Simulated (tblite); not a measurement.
# C4H3F (SMILES C=C=C=CF) at 3 levels

We compute a comparison of 3 runs (GFN2-xTB, GFN1-xTB) of C4H3F. Input form: a Python script.

The results are computed with tblite 0.8.0.

5 further runs of the same task are left out: 1 that didn't finish, 4 set aside as unsound or not needed.

### 1 The molecule

The species is C4H3F (8 atoms), meant as a singlet with charge 0. As SMILES, `C=C=C=CF`. Geometry: a rough force-field guess.

Bond lengths: C1–C2 1.257 Å, C2–C3 1.197 Å, C3–C4 1.289 Å, C4–F5 1.308 Å, C1–H6 1.146 Å, C1–H7 1.096 Å, C4–H8 1.101 Å. Angles: C1–C2–C3 178.9°, C2–C3–C4 173.8°, C3–C4–F5 127.9°, C2–C1–H6 120.5°, C2–C1–H7 124.8°, C3–C4–H8 120.8°, F5–C4–H8 110.9°, H6–C1–H7 114.5°.

### 2 The energy at GFN2-xTB (run 1)

File molecule.sdf:

```

     RDKit          3D

  8  7  0  0  0  0  0  0  0  0999 V2000
    0.0034    1.8750    0.0713 C   0  0  0  0  0  0  0  0  0  0  0  0
   -0.0446    0.6196    0.0277 C   0  0  0  0  0  0  0  0  0  0  0  0
   -0.0675   -0.5760   -0.0151 C   0  0  0  0  0  0  0  0  0  0  0  0
    0.0450   -1.8598   -0.0365 C   0  0  0  0  0  0  0  0  0  0  0  0
    0.9760   -2.5756   -0.6128 F   0  0  0  0  0  0  0  0  0  0  0  0
   -0.8645    2.4758    0.5181 H   0  0  0  0  0  0  0  0  0  0  0  0
    0.7989    2.4865   -0.3709 H   0  0  0  0  0  0  0  0  0  0  0  0
   -0.7545   -2.5026    0.3625 H   0  0  0  0  0  0  0  0  0  0  0  0
  2  1  2  0
  3  2  2  0
  4  3  2  0
  5  4  1  0
  6  1  1  0
  7  1  1  0
  8  4  1  0
M  END
$$$$
```

File run.py:

```python
import json
import numpy as np
from tblite.interface import Calculator
from rdkit import Chem

mol = Chem.MolFromMolFile("molecule.sdf", removeHs=False, sanitize=False)
symbols = [a.GetSymbol() for a in mol.GetAtoms()]
numbers = np.array([a.GetAtomicNum() for a in mol.GetAtoms()])
positions = mol.GetConformer().GetPositions() / 0.529177210903

tb = Calculator("GFN2-xTB", numbers, positions, charge=0, uhf=0)
tb.set("accuracy", 0.3)
tb.set("max-iter", 100)
result = tb.singlepoint()

print(f"total energy: {result.get('energy') * 2625.4996:.8f} kJ/mol")
eps = np.atleast_2d(result.get("orbital-energies")) * 27.211386
occ = np.atleast_2d(result.get("orbital-occupations"))
filled = occ.sum(axis=0) if eps.shape[0] == 1 else occ[0]
homo = np.nonzero(filled > 0.5)[0].max()
print("  MO   occupation   energy/eV")
for i in range(max(0, homo - 4), min(eps.shape[1], homo + 5)):
    print(f"{i + 1:4d} {filled[i]:10.4f} {eps[0, i]:12.4f}")
mu = result.get("dipole") * 2.541746
print(f"|mu|: {np.linalg.norm(mu):.4f} D, components " + " ".join(f"{c:.4f}" for c in mu))
q = result.get("charges")
print("Charges:", " ".join(f"{s}{i + 1}={c:+.4f}" for i, (s, c) in enumerate(zip(symbols, q))))
out = {k: np.asarray(result.get(k)).tolist() for k in ("energy", "gradient", "charges", "dipole", "orbital-energies", "orbital-occupations")}
out.update(symbols=symbols, positions=(positions * 0.529177210903).tolist())
json.dump(out, open("results.json", "w"))
```

Launch:

```sh
$ python run.py
```

Standard output:

```text
------------------------------------------------------------
  cycle        total energy    energy error   density error
------------------------------------------------------------
      1     -14.64840410058  -1.4960667E+01   2.3761999E-01
      2     -14.65494283791  -6.5387373E-03   1.5483307E-01
      3     -14.61190597162   4.3036866E-02   1.1359061E-01
      4     -14.68906833248  -7.7162361E-02   1.7203454E-02
      5     -14.68994337740  -8.7504492E-04   8.1533725E-03
      6     -14.69025172713  -3.0834973E-04   2.3670252E-03
      7     -14.69025844821  -6.7210738E-06   7.3952080E-04
      8     -14.69025866798  -2.1977178E-07   2.9230569E-04
      9     -14.69025885615  -1.8817517E-07   8.8747733E-05
     10     -14.69025888598  -2.9831272E-08   2.8775391E-05
     11     -14.69025888633  -3.4147973E-10   8.1477100E-06
     12     -14.69025888642  -9.6713748E-11   8.7081360E-07
------------------------------------------------------------

 total:                                   0.004 sec
total energy: -38569.26883020 kJ/mol
  MO   occupation   energy/eV
   9     2.0000     -13.7103
  10     2.0000     -13.0707
  11     2.0000     -12.7428
  12     2.0000     -11.2568
  13     2.0000     -10.7082
  14     0.0000      -7.2608
  15     0.0000      -5.0676
  16     0.0000      -1.4231
  17     0.0000       1.9915
|mu|: 2.0416 D, components -1.1602 1.5356 0.6810
Charges: C1=-0.0760 C2=+0.0156 C3=-0.0508 C4=+0.1381 F5=-0.1917 H6=+0.0522 H7=+0.0663 H8=+0.0463
```

Wall time 0.22 s (1 thread of Intel Xeon Platinum 8259CL at 2.50GHz (Skylake/Cascade Lake), shared host).

### 3 The polarisability at GFN1-xTB (run 2)

File molecule.xyz:

```xyz
8

C      0.003400     1.875000     0.071300
C     -0.044600     0.619600     0.027700
C     -0.067500    -0.576000    -0.015100
C      0.045000    -1.859800    -0.036500
F      0.976000    -2.575600    -0.612800
H     -0.864500     2.475800     0.518100
H      0.798900     2.486500    -0.370900
H     -0.754500    -2.502600     0.362500
```

File job.py:

```python
import json
import numpy as np
from tblite.interface import Calculator
from tblite.library import ffi
from tblite.interface import symbols_to_numbers

symbols = list(map(str, np.loadtxt("molecule.xyz", skiprows=2, usecols=0, dtype=str, ndmin=1)))
numbers = np.array(symbols_to_numbers(symbols))
positions = np.loadtxt("molecule.xyz", skiprows=2, usecols=(1, 2, 3), ndmin=2) / 0.5291772

def dipole(field):
    tb = Calculator("GFN1-xTB", numbers, positions, charge=0, uhf=0)
    tb.set("verbosity", 0)
    tb.set("accuracy", 0.01)
    tb.add("electric-field", ffi.new("double[3]", list(field)))
    return tb.singlepoint()

F = 0.001  # field step, atomic units
result = dipole([0.0, 0.0, 0.0])
alpha = np.array([(dipole(F * v).get('dipole') - dipole(-F * v).get('dipole')) / (2 * F) for v in np.eye(3)])
print(f"E = {result.get('energy'):.8f} Eh")
print("polarizability tensor (bohr^3)")
for row in alpha:
    print("".join(f"{v:12.4f}" for v in row))
w = np.linalg.eigvalsh((alpha + alpha.T) / 2)
print("principal values", np.round(w, 3), " isotropic %.3f" % w.mean())
out = {k: np.asarray(result.get(k)).tolist() for k in ("energy", "gradient", "charges", "dipole", "orbital-energies", "orbital-occupations")}
out.update(symbols=symbols, positions=(positions * 0.529177210903).tolist(), alpha=alpha.tolist())
json.dump(out, open("results.json", "w"))
```

Launch:

```sh
$ python job.py
```

Standard output:

```text
E = -15.08056027 Eh
polarizability tensor (bohr^3)
     14.4141     -3.0445     -4.1300
     -3.0441     86.3317      3.3124
     -4.1301      3.3120      9.1405
principal values [ 6.851 16.418 86.617]  isotropic 36.629
```

Wall time 0.18 s (1 thread of Intel Xeon Platinum 8259CL at 2.50GHz (Skylake/Cascade Lake), shared host).

### 4 Energy and one-electron properties at GFN1-xTB (ddCPCM ε = 46.7) (run 3)

File xtb_job.py:

```python
import json
import numpy as np
from tblite.interface import Calculator
from tblite.interface import symbols_to_numbers

geometry = """
C      0.003400     1.875000     0.071300
C     -0.044600     0.619600     0.027700
C     -0.067500    -0.576000    -0.015100
C      0.045000    -1.859800    -0.036500
F      0.976000    -2.575600    -0.612800
H     -0.864500     2.475800     0.518100
H      0.798900     2.486500    -0.370900
H     -0.754500    -2.502600     0.362500
"""
lines = [l.split() for l in geometry.strip().splitlines()]
symbols = [l[0] for l in lines]
numbers = np.array(symbols_to_numbers(symbols))
positions = np.array([l[1:4] for l in lines], float) / 0.5291772

def run(charge, uhf):
    calculator = Calculator("GFN1-xTB", numbers, positions, charge=charge, uhf=uhf)
    calculator.set("verbosity", 0)
    calculator.add("spin-polarization", 1.0)
    calculator.add("ddX-solvation", 46.7, "cpcm")
    return calculator.singlepoint()

states = [[0, 0], [0, 2], [0, 4], [0, 6]]  # charge, unpaired electrons
runs = [run(q, n) for q, n in states]
e = np.array([x.get('energy') for x in runs])
for (q, n), x in zip(states, e):
    print(f"charge {q:+d}, {n} unpaired: E = {x:.8f} Eh, relative {(x - e[0]) * 2625.4996:.4f} kJ/mol")
out = {k: np.asarray(runs[0].get(k)).tolist() for k in ("energy", "gradient", "charges", "dipole", "orbital-energies", "orbital-occupations")}
out.update(symbols=symbols, positions=(positions * 0.529177210903).tolist(), state_energies=e.tolist(), state_charges=[x.get("charges").tolist() for x in runs])
json.dump(out, open("results.json", "w"))
```

Launch:

```sh
$ python xtb_job.py
```

Standard output:

```text
charge +0, 0 unpaired: E = -15.08276856 Eh, relative 0.0000 kJ/mol
charge +0, 2 unpaired: E = -14.96861582 Eh, relative 299.7080 kJ/mol
charge +0, 4 unpaired: E = -14.76148803 Eh, relative 843.5219 kJ/mol
charge +0, 6 unpaired: E = -14.39285121 Eh, relative 1811.3777 kJ/mol
```

It took 1.1 s on 1 thread of Intel Xeon Platinum 8259CL at 2.50GHz (Skylake/Cascade Lake), shared host.

Atomic charges (e):

| atom | Mulliken |
| --- | --- |
| C1 | -0.076 |
| C2 | +0.030 |
| C3 | -0.097 |
| C4 | +0.234 |
| F5 | -0.249 |
| H6 | +0.052 |
| H7 | +0.059 |
| H8 | +0.047 |

### 5 Overview of the runs

| run | level | task | accuracy | energy (Eh) | dipole moment (D) | HOMO energy (eV) | LUMO energy (eV) | wall time |
| --- | --- | --- | --- | --- | --- | --- | --- | --- |
| 1 | GFN2-xTB | energy | 0.3 | -14.690259 | 2.04 | -10.71 | -7.26 | 0.22 s |
| 2 | GFN1-xTB | polarizability | 0.01 | -15.080560 | 1.67 | -11.50 | -8.02 | 0.18 s |
| 3 | GFN1-xTB (ddCPCM ε = 46.7) | properties | – | -15.082769 | 1.97 | -11.44 | -7.95 | 1.1 s |

### 6 What came out

```
                       quantity         value
            run 3: total energy  -15.08277 Eh
           run 3: dipole moment        1.97 D
             run 3: HOMO energy     -11.44 eV
             run 3: LUMO energy      -7.95 eV
           run 3: HOMO–LUMO gap       3.49 eV
run 3: largest force on an atom    5.456 eV/Å
```

The dipole moment (its size) runs from 1.67 D (GFN1-xTB) to 2.04 D (GFN2-xTB). The HOMO–LUMO gap runs from 3.45 eV (GFN2-xTB) to 3.49 eV (GFN1-xTB). The two ends differ in method and solvent. Force-field and semi-empirical energies have zeros of their own, so their totals don't compare. All runs together took 1.5 s, the longest 1.1 s.
